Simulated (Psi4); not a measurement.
Pair of molecules, SMILES F with SMILES C (the first has 2 atoms); geometry from B3LYP-D3(BJ)/def2-TZVP, rigid monomers moved along the line of their centres of mass till H2···C3 is 2.64 Å.
(charge 0, multiplicity 1):
```json
[
 {"atom": "F", "x (Å)": "-0.3093", "y (Å)": "-0.0240", "z (Å)": "-0.3173"},
 {"atom": "H", "x (Å)": "-0.2490", "y (Å)": "-0.0113", "z (Å)": "0.6076"},
 {"atom": "C", "x (Å)": "-0.0125", "y (Å)": "-0.0331", "z (Å)": "3.2338"},
 {"atom": "H", "x (Å)": "-0.2158", "y (Å)": "0.9832", "z (Å)": "2.8940"},
 {"atom": "H", "x (Å)": "0.0649", "y (Å)": "-0.0265", "z (Å)": "4.3195"},
 {"atom": "H", "x (Å)": "-0.8274", "y (Å)": "-0.6989", "z (Å)": "2.9469"},
 {"atom": "H", "x (Å)": "0.9304", "y (Å)": "-0.3894", "z (Å)": "2.8179"}
]
```

These are SAPT0/jun-cc-pV(D+d)Z (Psi4) values and carry that method's errors.

Question: Which attractive term is largest, and how does the interaction split up?

Answer: electrostatics -27.4, exchange 29.7, induction -20.3, dispersion -18.8, total -36.8 meV; the largest attraction is electrostatics.
